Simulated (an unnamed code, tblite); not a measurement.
Removing and adding an electron: C₆ (the lowest singlet isomer of a short search). Charge 0, multiplicity 1. Geometry: PBE0-D4/def2-SVP. The unnamed code, gas phase; energy differences of separate SCF runs; the oxidised species was run as a doublet alone; the reduced species was run as a doublet alone.

```tsv
atom	x (Å)	y (Å)	z (Å)
C1	-0.4048	0.3175	1.3827
C2	0.5165	-0.4680	0.8417
C3	0.2998	-0.2352	-1.0242
C4	-0.6973	0.6319	-1.1363
C5	1.1020	-0.9494	-0.2464
C6	-0.8163	0.7032	0.1825
```

The xTB rows come from tblite. The structure comes from a short search, and lower isomers may exist.

| level | −HOMO (eV) | vertical IE (eV) | −LUMO (eV) | vertical EA (eV) | HOMO–LUMO gap (eV) | IE − EA (eV) | remarks |
| --- | --- | --- | --- | --- | --- | --- | --- |
| GFN1-xTB | 11.59 | 15.28 | 10.65 | 6.99 | 0.94 | 8.29 | – |
| GFN2-xTB | 11.11 | 15.22 | 10.55 | 6.58 | 0.56 | 8.64 | – |
| PBE-D4/def2-TZVP | 7.56 | 10.52 | 5.25 | – | 2.31 | – | spin-contaminated (⟨S²⟩ 1.02) (+1 doublet) |
| PBE-D4/def2-TZVPD | 7.58 | – | 5.27 | 2.34 | 2.31 | – | HOMO above zero (-1 doublet) |
| r2SCAN-D4/def2-TZVPD | 7.85 | – | 5.31 | 2.51 | 2.55 | – | HOMO above zero (-1 doublet) |
| PBE0-D4/def2-TZVPD | 8.76 | – | 4.48 | 2.44 | 4.28 | – | – |

Relaxing the reduced species (PBE0-D4/def2-SVPD) changes its energy by -0.15 eV at PBE0-D4/def2-TZVPD, so the adiabatic electron affinity to this nearest minimum is 2.59 eV. At PBE-D4/def2-TZVPD it is 2.54 eV.  Run but left out: r2SCAN-D4/def2-TZVP, PBE0-D4/def2-TZVP (charge +1 doublet: ⟨S²⟩ 1.25 to 1.31, where a pure state has 0.75).   A HOMO above zero means that the electron is unbound at that level or that self-interaction error raises the level; the energy of removing that electron tells which. Raw xTB energy differences between charge states are shifted by several eV; the methods need an empirical correction for them.

Wall time of the runs with 6 atoms in the input: PBE-D4/def2-TZVP single point in the unnamed code (2 runs), 2.6 to 4.5 s each on 2 threads; PBE-D4/def2-TZVPD single point in the unnamed code (2 runs), 3.2 to 5.5 s each on 2 threads; PBE0-D4/def2-TZVPD single point in the unnamed code (3 runs), 4 to 8.5 s each on 2 threads; r2SCAN-D4/def2-TZVPD single point in the unnamed code (2 runs), 6.5 to 13 s each on 2 threads. They ran on Arm Neoverse V1. The hosts were shared, so the times are rough. The unnamed code was a development build.
